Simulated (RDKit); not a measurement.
**C2H3NO (Nitrosoethylene): levels of theory compared**

We compute a comparison of 3 runs (MMFF94, UFF, extended Hückel) of C2H3NO (Nitrosoethylene). The job is set up through a Python script.

The results are computed with RDKit 2026.09.1.

**1. The structure to begin with**

C2H3NO has 7 atoms, charge 0, and is taken as a singlet. As SMILES, `C=CN=O`. The coordinates come from a GFN2-xTB relaxation. This is one conformer, not always the lowest.

Bond lengths: C1–C2 1.333 Å, C2–N3 1.394 Å, N3–O4 1.223 Å, C1–H5 1.076 Å, C1–H6 1.077 Å, C2–H7 1.089 Å. Angles: C1–C2–N3 117.8°, C2–N3–O4 116.8°, C1–C2–H7 123.3°, N3–C2–H7 119.0°, C2–C1–H5 122.2°, C2–C1–H6 120.0°, H5–C1–H6 117.8°.

**2. A single-point energy at MMFF94 (run 1)**

File mol.sdf:

```

     RDKit          3D

  7  6  0  0  0  0  0  0  0  0999 V2000
    0.0815    0.9954   -0.3888 C   0  0  0  0  0  0  0  0  0  0  0  0
   -0.0945   -0.1135    0.3298 C   0  0  0  0  0  0  0  0  0  0  0  0
    0.1305   -1.3374   -0.2991 N   0  0  0  0  0  0  0  0  0  0  0  0
   -0.0344   -2.3426    0.3770 O   0  0  0  0  0  0  0  0  0  0  0  0
   -0.0702    1.9771    0.0259 H   0  0  0  0  0  0  0  0  0  0  0  0
    0.3888    0.9271   -1.4191 H   0  0  0  0  0  0  0  0  0  0  0  0
   -0.4017   -0.1061    1.3742 H   0  0  0  0  0  0  0  0  0  0  0  0
  2  1  2  0
  3  2  1  0
  4  3  2  0
  5  1  1  0
  6  1  1  0
  7  2  1  0
M  END
$$$$
```

File run.py:

```python
# MMFF94 energy with RDKit
import json
import numpy as np
from rdkit import Chem
from rdkit.Chem import AllChem

mol = Chem.MolFromMolFile("mol.sdf", removeHs=False)
symbols = [a.GetSymbol() for a in mol.GetAtoms()]
start = mol.GetConformer().GetPositions().copy()

props = AllChem.MMFFGetMoleculeProperties(mol, mmffVariant="MMFF94")
ff = AllChem.MMFFGetMoleculeForceField(mol, props)
e = ff.CalcEnergy()
g = np.array(ff.CalcGrad()).reshape(-1, 3)
print(f"MMFF94 energy {e:.5f} kcal/mol, gradient norm {np.linalg.norm(g):.4f} kcal/mol/angstrom")
print("atom  type  charge   gradient")
for i, a in enumerate(symbols):
    print(f"{a:<2}{i + 1:<3} {props.GetMMFFAtomType(i):4d} {props.GetMMFFPartialCharge(i):8.4f}  " + " ".join(f"{c:9.4f}" for c in g[i]))
names = ["Bond", "Angle", "StretchBend", "Oop", "Torsion", "VdW", "Ele"]
terms = []
for name in names:
    for other in names:
        getattr(props, f"SetMMFF{other}Term")(other == name)
    terms.append(AllChem.MMFFGetMoleculeForceField(mol, props).CalcEnergy())
    print(f"{name:<12} {terms[-1]:11.5f} kcal/mol")
json.dump(dict(symbols=symbols, start=start.tolist(), energy=e, gradient=g.tolist(), charges_other=[props.GetMMFFPartialCharge(i) for i in range(len(symbols))], atom_types=[str(props.GetMMFFAtomType(i)) for i in range(len(symbols))], energy_term_names=names, energy_terms=terms), open("results.json", "w"))
```

Command:

```console
$ python run.py
```

Output:

```text
MMFF94 energy 2.94454 kcal/mol, gradient norm 88.7860 kcal/mol/angstrom
atom  type  charge   gradient
C 1      2  -0.3000     0.8893   -3.0156   -3.6139
C 2      2   0.1440    -8.2703   60.6762   21.3397
N 3     46  -0.1322     3.5968  -55.7817   -5.8355
O 4      7  -0.1618     5.1056    6.0232  -18.0683
H 5      5   0.1500     1.3785   -3.8645   -3.8946
H 6      5   0.1500    -1.9442   -2.9986    7.2813
H 7      5   0.1500    -0.7557   -1.0389    2.7914
Bond             2.39779 kcal/mol
Angle            0.96036 kcal/mol
StretchBend     -0.03479 kcal/mol
Oop              0.00002 kcal/mol
Torsion          0.00019 kcal/mol
VdW              1.87485 kcal/mol
Ele             -2.25388 kcal/mol
```

Run time: 0.2 s. Hardware: 1 thread of Arm Neoverse V1, shared host.

**3. The energy at UFF (run 2)**

mol.sdf is that of step 2.

File run.py:

```python
import json
import numpy as np
from rdkit import Chem
from rdkit.Chem import AllChem

mol = Chem.MolFromMolFile("mol.sdf", removeHs=False)
symbols = [a.GetSymbol() for a in mol.GetAtoms()]
start = mol.GetConformer().GetPositions().copy()

ff = AllChem.UFFGetMoleculeForceField(mol)
e = ff.CalcEnergy()
g = np.array(ff.CalcGrad()).reshape(-1, 3)
print(f"UFF energy {e:.5f} kcal/mol, gradient norm {np.linalg.norm(g):.4f} kcal/mol/angstrom")
json.dump(dict(symbols=symbols, start=start.tolist(), energy=e, gradient=g.tolist()), open("results.json", "w"))
```

Command:

```console
$ python run.py
```

Output:

```text
UFF energy 3.15063 kcal/mol, gradient norm 66.5975 kcal/mol/angstrom
```

Wall time 0.18 s (1 thread of Arm Neoverse V1, shared host).

**4. Energy and one-electron properties at extended Hückel (run 3)**

File mol.xyz:

```xyz
7

C      0.081500     0.995430    -0.388800
C     -0.094490    -0.113520     0.329820
N      0.130530    -1.337440    -0.299060
O     -0.034450    -2.342590     0.377050
H     -0.070210     1.977120     0.025920
H      0.388770     0.927080    -1.419090
H     -0.401660    -0.106080     1.374160
```

File ff.py:

```python
# eht eht with RDKit
import json
import numpy as np
from rdkit import Chem
from rdkit.Chem import AllChem
from rdkit.Chem import rdDetermineBonds
from rdkit.Chem import rdEHTTools

molecule = Chem.MolFromXYZFile("mol.xyz")
symbols = [a.GetSymbol() for a in molecule.GetAtoms()]
start = molecule.GetConformer().GetPositions().copy()

ok, res = rdEHTTools.RunMol(molecule, keepOverlapAndHamiltonianMatrices=True)
if not ok:
    raise RuntimeError("the extended Hueckel run failed")
eps = np.array(res.GetOrbitalEnergies())
nel = res.numElectrons
homo = (nel + 1) // 2 - 1
print(f"{res.numOrbitals} orbitals, {nel} valence electrons, sum of one-electron energies {res.totalEnergy:.4f} eV")
for i in range(max(0, homo - 3), min(len(eps), homo + 4)):
    print(f"{i + 1:4d} {eps[i]:10.4f} eV", "(HOMO)" if i == homo else "(LUMO)" if i == homo + 1 else "")
q = np.array(res.GetAtomicCharges())
print("Mulliken charges:", " ".join(f"{a}{i + 1}={c:+.3f}" for i, (a, c) in enumerate(zip(symbols, q))))
op = res.GetReducedOverlapPopulationMatrix()
pairs = [(k, i, op[i * (i + 1) // 2 + k]) for i in range(len(symbols)) for k in range(i) if abs(op[i * (i + 1) // 2 + k]) > 0.1]
print("reduced overlap populations above 0.1")
for k, i, p in pairs:
    print(f"  {symbols[k]}{k + 1}-{symbols[i]}{i + 1} {p:7.3f}")
json.dump(dict(symbols=symbols, start=start.tolist(), energy=res.totalEnergy * 23.060548, homo=eps[homo], lumo=eps[homo + 1] if homo + 1 < len(eps) else None, orbital_energies=eps.round(4).tolist(), charges_mulliken=q.tolist(), bond_orders=[[k + 1, i + 1, round(p, 4)] for k, i, p in pairs], nel=nel), open("results.json", "w"))
```

Command:

```console
$ python ff.py
```

Output:

```text
19 orbitals, 22 valence electrons, sum of one-electron energies -418.3469 eV
   8   -15.0497 eV
   9   -14.3542 eV
  10   -13.5097 eV
  11   -12.2563 eV (HOMO)
  12   -11.3953 eV (LUMO)
  13    -7.3220 eV
  14     4.8422 eV
Mulliken charges: C1=+0.270 C2=+0.286 N3=+0.178 O4=-0.852 H5=+0.042 H6=+0.047 H7=+0.031
reduced overlap populations above 0.1
  C1-C2   1.178
  C2-N3   0.914
  C2-O4  -0.101
  N3-O4   0.780
  C1-H5   0.796
  C1-H6   0.795
  C2-H7   0.785
```

Wall time 0.2 s (1 thread of Arm Neoverse V1, shared host).

Atomic charges (e):

| atom | Mulliken |
| --- | --- |
| C1 | +0.270 |
| C2 | +0.286 |
| N3 | +0.178 |
| O4 | -0.852 |
| H5 | +0.042 |
| H6 | +0.047 |
| H7 | +0.031 |

**5. Overview of the runs**

| run | level | task | energy (Eh) | largest force (eV/Å) | wall time |
| --- | --- | --- | --- | --- | --- |
| 1 | MMFF94 | energy | 0.004692 | 2.812 | 0.2 s |
| 2 | UFF | energy | 0.005021 | 2.320 | 0.18 s |
| 3 | extended Hückel | properties | -15.373965 | – | 0.2 s |

**6. Outcome**

```
                      quantity         value
run 3: sum of orbital energies  -15.37397 Eh
            run 3: HOMO energy     -12.26 eV
            run 3: LUMO energy     -11.40 eV
          run 3: HOMO–LUMO gap       0.86 eV
```

Force-field and semi-empirical energies have zeros of their own, so their totals don't compare. All runs together took 0.58 s, the longest 0.2 s.
